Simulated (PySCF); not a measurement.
# QCISD(T)/STO-3G run of OCS (carbonyl sulfide)

What is the energy change on altering one bond length of OCS (carbonyl sulfide) at QCISD(T)/STO-3G? 

Program for the calculation: PySCF 2.14.0.

10 further runs of the same task are left out: 10 set aside as unsound or not needed.

## 1. Starting point

OCS: 3 atoms, total charge 0, spin state singlet. SMILES: `O=C=S`. The shape is that of a GFN2-xTB optimisation.

Bond lengths: O1–C2 1.154 Å, C2–S3 1.538 Å. Angles: O1–C2–S3 179.7°.

## 2. A single-point energy at QCISD(T)/STO-3G

Contents of input.py:

```python
from pyscf import gto, cc

molecule = gto.M(
    atom=[
    ('O', (0.917690, 0.682680, 0.579560)),
    ('C', (0.092740, 0.066300, 0.058350)),
    ('S', (-1.010430, -0.748980, -0.637910)),
],
    max_memory=1860,
    verbose=3,
    basis='sto-3g',
    spin=0,
    charge=0,
)

hf = molecule.RHF()
hf.conv_tol = 1e-10
hf.kernel()
if not hf.converged:
    hf = hf.newton().run(hf.mo_coeff, hf.mo_occ)

mycc = cc.QCISD(hf, frozen=7)
mycc.kernel()
e_t = mycc.qcisd_t()
e_tot = mycc.e_tot + e_t
print('Final energy', e_tot)
```

Started as:

```sh
$ OMP_NUM_THREADS=1 python input.py
```

The program printed:

```text
converged SCF energy = -504.402647779071
E(QCISD) = -504.5796907609308  E_corr = -0.1770429818595996
QCISD(T) correction = -0.0150998911182911
Final energy -504.594790652049
```

Wall time 0.84 s (1 thread of Arm Neoverse V1, shared host); peak memory 0.12 GiB.

## 3. The distorted shape

Contents of run.py:

```python
from pyscf import gto, cc

mol = gto.M(
    atom=[
    ('O', (1.138331, 0.845741, 0.718817)),
    ('C', (0.313381, 0.229361, 0.197607)),
    ('S', (-1.010430, -0.748980, -0.637910)),
],
    max_memory=1860,
    spin=0,
    verbose=4,
    basis='sto-3g',
)

mf = mol.RHF()
mf.conv_tol = 1e-10
mf.kernel()
if not mf.converged:
    mf = mf.newton().run(mf.mo_coeff, mf.mo_occ)

mycc = cc.QCISD(mf, frozen=7)
mycc.kernel()
e_t = mycc.qcisd_t()
etot = mycc.e_tot + e_t
print(f'total energy: {etot:.8f} hartree')
```

Started as:

```sh
$ OMP_NUM_THREADS=1 python run.py
```

The program printed:

```text
PySCF version 2.14.0

[INPUT] num. atoms = 3
[INPUT] num. electrons = 30
[INPUT] charge = 0
[INPUT] spin (= nelec alpha-beta = 2S) = 0
[INPUT] symmetry False subgroup None
[INPUT] Mole.unit = angstrom
[INPUT] Symbol           X                Y                Z      unit          X                Y                Z       unit  Magmom
[INPUT]  1 O      1.138331000000   0.845741000000   0.718817000000 AA    2.151133829102   1.598218862316   1.358367263681 Bohr   0.0
[INPUT]  2 C      0.313381000000   0.229361000000   0.197607000000 AA    0.592204262642   0.433429473656   0.373423110297 Bohr   0.0
[INPUT]  3 S     -1.010430000000  -0.748980000000  -0.637910000000 AA   -1.909435968044  -1.415367072777  -1.205475192121 Bohr   0.0

nuclear repulsion = 72.1039071461245
number of shells = 11
number of NR pGTOs = 57
number of NR cGTOs = 19
basis = sto-3g
ecp = {}

******** <class 'pyscf.scf.hf.RHF'> ********
method = RHF
initial guess = minao
damping factor = 0
level_shift factor = 0
DIIS = <class 'pyscf.scf.diis.CDIIS'>
diis_start_cycle = 1
diis_space = 8
diis_damp = 0
SCF conv_tol = 1e-10
SCF conv_tol_grad = None
SCF max_cycles = 50
direct_scf = True
direct_scf_tol = 1e-13
Set gradient conv threshold to 1e-05
Initial guess from minao.
init E= -504.294204623767
  HOMO = -0.253473279116459  LUMO = 0.132005052889201  gap/eV = 10.48940
cycle= 1 E= -504.156909274713  delta_E= 0.137  |g|= 0.745  |ddm|= 2.71
  HOMO = -0.189094762868717  LUMO = 0.129786670020363  gap/eV = 8.67721
cycle= 2 E= -504.242214785471  delta_E= -0.0853  |g|= 0.575  |ddm|= 1.67
  HOMO = -0.230991695281269  LUMO = 0.242222463921478  gap/eV = 12.87681
cycle= 3 E= -504.350967668707  delta_E= -0.109  |g|= 0.0537  |ddm|= 0.768
  HOMO = -0.228330699063499  LUMO = 0.246382104601385  gap/eV = 12.91759
cycle= 4 E= -504.353219320348  delta_E= -0.00225  |g|= 0.0217  |ddm|= 0.154
  HOMO = -0.232710419325836  LUMO = 0.250997234153263  gap/eV = 13.16236
cycle= 5 E= -504.353619361156  delta_E= -0.0004  |g|= 0.0103  |ddm|= 0.0632
  HOMO = -0.229986674913948  LUMO = 0.248241669513356  gap/eV = 13.01326
cycle= 6 E= -504.353718147932  delta_E= -9.88e-05  |g|= 0.00127  |ddm|= 0.0468
  HOMO = -0.230470669684428  LUMO = 0.249098676601295  gap/eV = 13.04975
cycle= 7 E= -504.353719284887  delta_E= -1.14e-06  |g|= 0.000212  |ddm|= 0.00402
  HOMO = -0.2304273588424  LUMO = 0.249048154709437  gap/eV = 13.04719
cycle= 8 E= -504.353719333917  delta_E= -4.9e-08  |g|= 4.32e-05  |ddm|= 0.00103
  HOMO = -0.230422603720953  LUMO = 0.249040879230954  gap/eV = 13.04687
cycle= 9 E= -504.353719334969  delta_E= -1.05e-09  |g|= 7.05e-06  |ddm|= 0.000118
  HOMO = -0.230422787576613  LUMO = 0.249040608899453  gap/eV = 13.04686
cycle= 10 E= -504.353719335002  delta_E= -3.32e-11  |g|= 7.37e-07  |ddm|= 2.64e-05
  HOMO = -0.230422736562565  LUMO = 0.249040515179248  gap/eV = 13.04686
Extra cycle  E= -504.353719335003  delta_E= -6.82e-13  |g|= 4.21e-07  |ddm|= 1.95e-06
converged SCF energy = -504.353719335003

******** <class 'pyscf.cc.qcisd.QCISD'> ********
QCISD nocc = 8, nmo = 12
frozen orbitals 7
max_cycle = 50
direct = 0
conv_tol = 1e-07
conv_tol_normt = 1e-05
diis_space = 6
diis_start_cycle = 0
diis_start_energy_diff = 1e+09
Init t2, MP2 energy = -504.52764483334  E_corr(MP2) -0.173925498336848
Init E_corr(QCISD) = -0.173925498336972
cycle = 1  E_corr(QCISD) = -0.161106813340473  dE = 0.012818685  norm(t1,t2) = 0.102963
cycle = 2  E_corr(QCISD) = -0.180539372115858  dE = -0.0194325588  norm(t1,t2) = 0.0460324
cycle = 3  E_corr(QCISD) = -0.17862333437435  dE = 0.00191603774  norm(t1,t2) = 0.0332182
cycle = 4  E_corr(QCISD) = -0.182314721229771  dE = -0.00369138686  norm(t1,t2) = 0.0142578
cycle = 5  E_corr(QCISD) = -0.183910399729603  dE = -0.0015956785  norm(t1,t2) = 0.0077699
cycle = 6  E_corr(QCISD) = -0.183694253227926  dE = 0.000216146502  norm(t1,t2) = 0.00300736
cycle = 7  E_corr(QCISD) = -0.183712716367786  dE = -1.84631399e-05  norm(t1,t2) = 0.000500235
cycle = 8  E_corr(QCISD) = -0.183716977583991  dE = -4.2612162e-06  norm(t1,t2) = 0.000181353
cycle = 9  E_corr(QCISD) = -0.183716792004333  dE = 1.85579659e-07  norm(t1,t2) = 7.27272e-05
cycle = 10  E_corr(QCISD) = -0.183718453059242  dE = -1.66105491e-06  norm(t1,t2) = 1.90324e-05
cycle = 11  E_corr(QCISD) = -0.183717915537445  dE = 5.37521797e-07  norm(t1,t2) = 5.04087e-06
cycle = 12  E_corr(QCISD) = -0.183718170818069  dE = -2.55280625e-07  norm(t1,t2) = 2.53456e-06
cycle = 13  E_corr(QCISD) = -0.183718156029776  dE = 1.47882938e-08  norm(t1,t2) = 9.17941e-07
QCISD converged
E(QCISD) = -504.5374374910324  E_corr = -0.1837181560297757
QCISD(T) correction = -0.0146390740859227
total energy: -504.55207657 hartree
```

It took 0.86 s on 1 thread of Arm Neoverse V1, shared host; peak memory 0.12 GiB.

## 4. Outcome

Level: QCISD(T)/STO-3G, 7 core orbitals frozen.

| quantity | value |
| --- | --- |
| first shape: total energy | -504.59479 Eh |
| first shape: dipole moment (Hartree–Fock density) | 0.17 D |
| first shape: HOMO energy (Hartree–Fock orbitals) | -7.63 eV |
| first shape: LUMO energy (Hartree–Fock orbitals) | 7.83 eV |
| first shape: HOMO–LUMO gap (Hartree–Fock orbitals) | 15.46 eV |
| first shape: correlation energy (7 core orbitals frozen) | -192.1 mEh |
| first shape: (T) correction | -15.10 mEh |
| first shape: T1 diagnostic | 0.020 |
| distorted shape: total energy | -504.55208 Eh |
| distorted shape: dipole moment (Hartree–Fock density) | 1.06 D |
| distorted shape: HOMO energy (Hartree–Fock orbitals) | -6.27 eV |
| distorted shape: LUMO energy (Hartree–Fock orbitals) | 6.78 eV |
| distorted shape: HOMO–LUMO gap (Hartree–Fock orbitals) | 13.05 eV |
| distorted shape: correlation energy (7 core orbitals frozen) | -198.4 mEh |
| distorted shape: (T) correction | -14.64 mEh |
| distorted shape: T1 diagnostic | 0.034 |
| energy change with the C2–S3 bond stretched from 1.538 to 1.846 Å | 1.162 eV |

In words: With the C2–S3 bond stretched from 1.538 to 1.846 Å the energy rises by 1.16 eV (112 kJ/mol). The first shape isn't relaxed at this level, so the change isn't measured from a minimum. The minimal basis adds a large error of its own. The T1 diagnostic (first shape) of 0.020 is above the customary mark for such species, so a single reference may not serve. The triples (first shape) make up 7.9 % of the correlation energy. The T1 diagnostic (distorted shape) of 0.034 is above the customary mark for such species, so a single reference may not serve. Mulliken charges (distorted shape) of the mean-field density run from -0.16 on O1 to +0.21 on C2; they depend strongly on the basis. The triples (distorted shape) make up 7.4 % of the correlation energy.
